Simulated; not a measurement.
**Surface energy of the (100) face of bcc Li at several levels of theory**

No measured value is used here.

| level (code) | value (J/m²) |
|---|---|
| LDA | 0.52 |
| PBE | 0.46 |
| PBEsol | 0.49 |
| r²SCAN | 0.46 |
| HSE06 | 0.44 |

Computed faces are unreconstructed. HSE06: exact exchange on metals is sensitive to the k mesh and can open a false gap. Values are at the level's own equilibrium cell; HSE06 at the r²SCAN cell. The HSE06 slab has six atomic layers and the others eight, so HSE06's small difference from PBE and r²SCAN may come partly from slab thickness or k mesh. The program's density-functional and Hartree–Fock values are scalar-relativistic unless marked +SOC, with PAW data made under PBE.

The program is a quantum-chemistry and plane-wave code.
